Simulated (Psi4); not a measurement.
# UBHLYP/def2-TZVPP run of AlH2O (SMILES [O][AlH2])

Aim: the vertical doublet–quartet gap of AlH2O at UBHLYP/def2-TZVPP, from 2 runs. 

The calculation is run with Psi4 1.11.

### Step 1. The structure to begin with

AlH2O has 4 atoms, charge 0, and is taken as a doublet. As SMILES, `[O][AlH2]`. The shape is that of a PBE0-D4/def2-TZVP optimisation.

Bond lengths: O1–Al2 1.727 Å, Al2–H3 1.578 Å, Al2–H4 1.578 Å. Angles: O1–Al2–H3 115.8°, O1–Al2–H4 115.8°, H3–Al2–H4 128.3°.

### Step 2. Energy and forces at UBHLYP/def2-TZVPP

The input, run_ase.py:

```python
import numpy as np
from ase.calculators.psi4 import Psi4
from ase import Atoms

atoms = Atoms(['O', 'Al', 'H', 'H'], positions=[
    [0.062600, -0.856300, 1.401400],
    [0.011300, 0.029900, -0.080400],
    [-1.149600, -0.360800, -1.076000],
    [1.131100, 1.126800, -0.265300],
])
calc = Psi4(atoms=atoms, method='bhhlyp', basis='def2-TZVPP', memory='1600MB', num_threads=1, charge=0, multiplicity=2, label='calc', reference='uks')
calc.psi4.set_options({'puream': True, 'e_convergence': 1e-09, 'd_convergence': 1e-08, 'scf_type': 'pk', 'dft_radial_points': 99, 'dft_spherical_points': 590, 'maxiter': 200})
atoms.calc = calc

forces = atoms.get_forces()
print(f'energy: {atoms.get_potential_energy():.6f} eV')
print('forces / eV A^-1')
print(np.round(forces, 5))
```

Command:

```sh
$ python run_ase.py
```

calc.dat:

```text
[...]
  Running in c1 symmetry.
[...]
  Nuclear repulsion =   43.785130971524083
[...]
  Multiplicity = 2
[...]
  Nalpha       = 12
  Nbeta        = 11
[...]
    Number of basis functions: 101
[...]
   @UKS iter   1:  -318.35180689217373   -4.28373e-01   8.77412e-03 ADIIS/DIIS
[...]
   @UKS iter  14:  -318.81427194706129   -2.41585e-11   5.49531e-09 DIIS
[...]
   @S^2 Observed:                7.549031715E-01
[...]
    Orbital Energies [Eh]
    ---------------------
    Alpha Occupied:
       1A    -56.979782     2A    -19.722596     3A     -4.439898
       4A     -2.906885     5A     -2.902052     6A     -2.900768
       7A     -1.104938     8A     -0.506610     9A     -0.500363
      10A     -0.426735    11A     -0.424563    12A     -0.376704
    Alpha Virtual:
      13A     -0.021507    14A      0.038257    15A      0.054983
      16A      0.115595    17A      0.145791    18A      0.170834
      19A      0.209830    20A      0.214995    21A      0.229882
      22A      0.255039    23A      0.288018    24A      0.325544
      25A      0.379748    26A      0.451193    27A      0.493209
[...]
  @UKS Final Energy:  -318.81427194706129
   => Energetics <=
    Nuclear Repulsion Energy =             43.7851309715240831
    One-Electron Energy =                -529.1642291851530899
    Two-Electron Energy =                 180.9724328553189991
    DFT Exchange-Correlation Energy =     -14.4076065887513440
    Empirical Dispersion Energy =           0.0000000000000000
    VV10 Nonlocal Energy =                  0.0000000000000000
    Total Energy =                       -318.8142719470612860
[...]
 Multipole Moments:
 ------------------------------------------------------------------------------------
     Multipole            Electronic (a.u.)      Nuclear  (a.u.)        Total (a.u.)
 ------------------------------------------------------------------------------------
 L = 1.  Multiply by 2.5417464519 to convert [e a0] to [Debye]
 Dipole X            :          0.0350761           -0.0547747           -0.0196986
 Dipole Y            :         -0.6000125            0.9427464            0.3427339
 Dipole Z            :          1.0027794           -1.5760525           -0.5732731
 Magnitude           :                                                    0.6682040
[...]
  -Total Gradient:
     Atom            X                  Y                   Z
    ------   -----------------  -----------------  -----------------
       1        0.000093511071    -0.001641408210     0.002748425289
       2        0.000042966245    -0.000405735399     0.000682821555
       3       -0.003747882484    -0.001373666300    -0.003028097158
       4        0.003611320703     0.003422290261    -0.000405626872
[...]
```

The script printed:

```text
energy: -8675.378224 eV
forces / eV A^-1
[[-0.00481  0.0844  -0.14133]
 [-0.00221  0.02086 -0.03511]
 [ 0.19272  0.07064  0.15571]
 [-0.1857  -0.17598  0.02086]]
```

Wall time 26 s (1 thread of Intel Xeon Platinum 8375C at 2.90GHz (Ice Lake), shared host); peak memory 0.7 GiB.

### Step 3. The quartet, same level

The input, job.py:

```python
import psi4

psi4.set_memory(1600000000)
psi4.set_num_threads(1)
psi4.core.set_output_file('psi4.out', False)

m = psi4.geometry("""
0 4
O      0.11829686    -1.61817248     2.64826219
Al     0.02135391     0.05650281    -0.15193398
H     -2.17242915    -0.68181319    -2.03334531
H      2.13746922     2.12934340    -0.50134434
units au
symmetry c1
no_reorient
no_com
""")

options = {'reference': 'uks', 'puream': True, 'e_convergence': 1e-09, 'd_convergence': 1e-08, 'scf_type': 'pk', 'dft_radial_points': 99, 'dft_spherical_points': 590, 'maxiter': 200}
psi4.set_options(options)

energy_value = psi4.gradient('bhhlyp/def2-TZVPP', molecule=m)
print('gradient / Eh bohr^-1')
print(energy_value.np.round(6))
for k, v in sorted(psi4.core.scalar_variables().items()):
    print(f'{k:45s} {v:18.10f}')
```

Command:

```sh
$ python job.py
```

psi4.out:

```text
[...]
  Running in c1 symmetry.
[...]
  Nuclear repulsion =   43.785131009118416
[...]
  Multiplicity = 4
[...]
  Nalpha       = 13
  Nbeta        = 10
[...]
    Number of basis functions: 101
[...]
   @UKS iter   1:  -318.18901508179385   -2.65581e-01   8.07364e-03 DIIS/ADIIS
[...]
   @UKS iter  22:  -318.56865715425494    1.27329e-11   7.38269e-09 DIIS
[...]
   @S^2 Observed:                3.785954119E+00
[...]
    Orbital Energies [Eh]
    ---------------------
    Alpha Occupied:
       1A    -56.991176     2A    -19.856482     3A     -4.452100
       4A     -2.919709     5A     -2.918615     6A     -2.913291
       7A     -1.231046     8A     -0.654074     9A     -0.585170
      10A     -0.536757    11A     -0.506334    12A     -0.433866
      13A     -0.151885
    Alpha Virtual:
      14A      0.004647    15A      0.038843    16A      0.101496
      17A      0.137608    18A      0.155826    19A      0.187837
      20A      0.200909    21A      0.214305    22A      0.235989
      23A      0.277085    24A      0.308065    25A      0.353125
[...]
  @UKS Final Energy:  -318.56865715425494
   => Energetics <=
    Nuclear Repulsion Energy =             43.7851310091184160
    One-Electron Energy =                -527.9224703515592410
    Two-Electron Energy =                 179.9028758703172173
    DFT Exchange-Correlation Energy =     -14.3341936821312590
    Empirical Dispersion Energy =           0.0000000000000000
    VV10 Nonlocal Energy =                  0.0000000000000000
    Total Energy =                       -318.5686571542548791
[...]
 Multipole Moments:
 ------------------------------------------------------------------------------------
     Multipole            Electronic (a.u.)      Nuclear  (a.u.)        Total (a.u.)
 ------------------------------------------------------------------------------------
 L = 1.  Multiply by 2.5417464519 to convert [e a0] to [Debye]
 Dipole X            :         -1.1833760            1.1890158            0.0056397
 Dipole Y            :         10.6616995          -10.7633131           -0.1016136
 Dipole Z            :        -16.5053595           16.6762661            0.1709066
 Magnitude           :                                                    0.1989125
[...]
  -Total Gradient:
     Atom            X                  Y                   Z
    ------   -----------------  -----------------  -----------------
       1       -0.000980328084     0.017034759523    -0.028502988315
       2        0.001365130303    -0.023650878260     0.039631004410
       3        0.005362408375     0.006934012228    -0.003593956570
       4       -0.005747277432    -0.000316715220    -0.007536031609
[...]
```

The script printed:

```text
gradient / Eh bohr^-1
[[-0.00098   0.017035 -0.028503]
 [ 0.001365 -0.023651  0.039631]
 [ 0.005362  0.006934 -0.003594]
 [-0.005747 -0.000317 -0.007536]]
CURRENT ENERGY                                   -318.5686571543
CURRENT REFERENCE ENERGY                         -318.5686571543
DD SOLVATION ENERGY                                 0.0000000000
DFT FUNCTIONAL TOTAL ENERGY                      -318.5686571543
DFT TOTAL ENERGY                                 -318.5686571543
DFT VV10 ENERGY                                     0.0000000000
DFT XC ENERGY                                     -14.3341936821
GRID ELECTRONS ALPHA                               12.9999998923
GRID ELECTRONS BETA                                 9.9999999333
GRID ELECTRONS TOTAL                               22.9999998256
NUCLEAR REPULSION ENERGY                           43.7851310091
ONE-ELECTRON ENERGY                              -527.9224703516
PCM POLARIZATION ENERGY                             0.0000000000
PE ENERGY                                           0.0000000000
SCF ITERATION ENERGY                             -318.5686571543
SCF ITERATIONS                                     22.0000000000
SCF TOTAL ENERGY                                 -318.5686571543
TWO-ELECTRON ENERGY                               179.9028758703
XC GRID RADIAL POINTS                              99.0000000000
XC GRID SPHERICAL POINTS                          590.0000000000
XC GRID TOTAL POINTS                           224762.0000000000
```

Run time: 38 s. Hardware: 1 thread of Intel Xeon Platinum 8375C at 2.90GHz (Ice Lake), shared host; peak memory 0.69 GiB.

### Step 4. Outcome

At UBHLYP/def2-TZVPP:

```
                                        quantity          value
                           doublet: total energy  -318.81427 Eh
                          doublet: dipole moment         1.70 D
     doublet: HOMO energy (highest over α and β)      -10.25 eV
      doublet: LUMO energy (lowest over α and β)       -2.44 eV
                                   doublet: ⟨S²⟩          0.755
               doublet: largest force on an atom     0.258 eV/Å
                           quartet: total energy  -318.56866 Eh
                          quartet: dipole moment         0.51 D
     quartet: HOMO energy (highest over α and β)       -4.13 eV
                                   quartet: ⟨S²⟩          3.786
               quartet: largest force on an atom     2.374 eV/Å
vertical energy of the quartet above the doublet       6.684 eV
```

In words: At this shape the quartet lies 6.68 eV (645 kJ/mol) above the doublet. The largest force (doublet) is 0.26 eV/Å: the shape isn't a stationary point for this species at this level.
